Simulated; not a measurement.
## C4H2+: structure from calculated spectroscopic constants

These gas-phase data were calculated for one isomer of C4H2+ at PBE0-D3(BJ)/def2-SVP (harmonic, unscaled wavenumbers; equilibrium rotational constants with average atomic masses):

* rotational constants: 4.35 GHz
* all wavenumbers above 1500 cm⁻¹: 3385, 3379, 2277, 1935

Candidates:

(1) the doublet with the links of `[CH]1c2[cH+]c21`
(2) the doublet with the links of `[CH]=C=C=[CH+]`

Question: Which candidate do the data belong to?

Answer: Candidate (2). The band at 2277 cm⁻¹ lies where the C=C=X stretch is expected; (1) has no mode between 1950 and 2350 cm⁻¹.

The same quantities for all candidates:

```tsv
	rotational constants (GHz)	wavenumbers above 1500 cm⁻¹	E above the lowest, PBE0-D3(BJ)/def2-SVP (kcal/mol)
(1)	34.95, 11.98, 8.924	3323, 3303	17.5
(2)	4.35	3385, 3379, 2277, 1935	0.0
```

Open shells are spin-unrestricted. Programs: an electronic-structure code.

Timing: 4 timed runs behind this (inputs of 6 atoms) needed 19 s to 6 min of wall time each, on one thread of Arm Neoverse V1. The hosts were shared with other jobs. The program was a development build.
